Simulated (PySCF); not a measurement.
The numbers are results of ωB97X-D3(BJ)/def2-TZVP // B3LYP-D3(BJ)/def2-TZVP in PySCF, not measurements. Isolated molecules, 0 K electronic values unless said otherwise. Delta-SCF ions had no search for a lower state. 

Reference species (SMILES): `FC(F)F` (neutral, multiplicity 1).

```yaml
HOMO–LUMO gap: 17.87 eV
vertical ionisation energy (Delta-SCF): 14.63 eV
dipole_moment: 1.61 D
```

Changed species: `OC(F)(F)F` (X = hydroxy; the reference has X = H).

### Question
Give the shifts of the HOMO–LUMO gap, vertical ionisation energy (Delta-SCF) and dipole moment.

### Answer
the HOMO–LUMO gap decreases by 2.05 eV, to 15.82 eV; the vertical ionisation energy (Delta-SCF) decreases by 0.85 eV, to 13.78 eV; the dipole moment rises by 0.42 D, to 2.03 D.
